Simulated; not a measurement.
in.yaml

```yaml
crystal:
  periodic: [false, false, false]
  atoms:
    - {symbol: N, position_ang: [0.000000, 0.000000, 0.369021]}
    - {symbol: C, position_ang: [0.000000, 1.378021, -0.092000]}
    - {symbol: C, position_ang: [1.193401, -0.689011, -0.092000]}
    - {symbol: C, position_ang: [-1.193401, -0.689010, -0.092000]}
    - {symbol: H, position_ang: [0.000000, 1.461142, -1.194724]}
    - {symbol: H, position_ang: [0.886157, 1.891052, 0.290830]}
    - {symbol: H, position_ang: [-0.886156, 1.891052, 0.290830]}
    - {symbol: H, position_ang: [1.265386, -0.730571, -1.194724]}
    - {symbol: H, position_ang: [1.194621, -1.712960, 0.290830]}
    - {symbol: H, position_ang: [2.080777, -0.178093, 0.290830]}
    - {symbol: H, position_ang: [-1.265386, -0.730571, -1.194724]}
    - {symbol: H, position_ang: [-2.080777, -0.178092, 0.290830]}
    - {symbol: H, position_ang: [-1.194621, -1.712960, 0.290830]}
basis:
  gaussian: {orbitals: cc-pVQZ}
correlation: {active_space: {ras: {orbitals: [13, 0, 473], electrons: 26, max_holes: 2, max_particles: 2}, fixed_orbitals: true}}
```

```sh
$ dft run in.yaml --threads 2 --pin off --events-out ev --progress --plain --max-ram 34560MiB --backend cuda --devices 0, --max-vram 37GiB
```

Log:

```
Error: YAML parse error: error: line 19 column 54: invalid u8
  --> <input>:19:54
   |
17 | basis:
18 |   gaussian: {orbitals: cc-pVQZ}
19 | correlation: {active_space: {ras: {orbitals: [13, 0, 473], electrons: 26, max_holes: 2, max_particles: 2}, fixed_orbit…
   |                                                      ^ invalid u8
```

The run gave no result to rely on (refused).

Ran on 2 threads of AMD EPYC 7R13 with a shared H100 80 GB, shared host: 0.04 s wall, 0.06 GiB peak host memory.
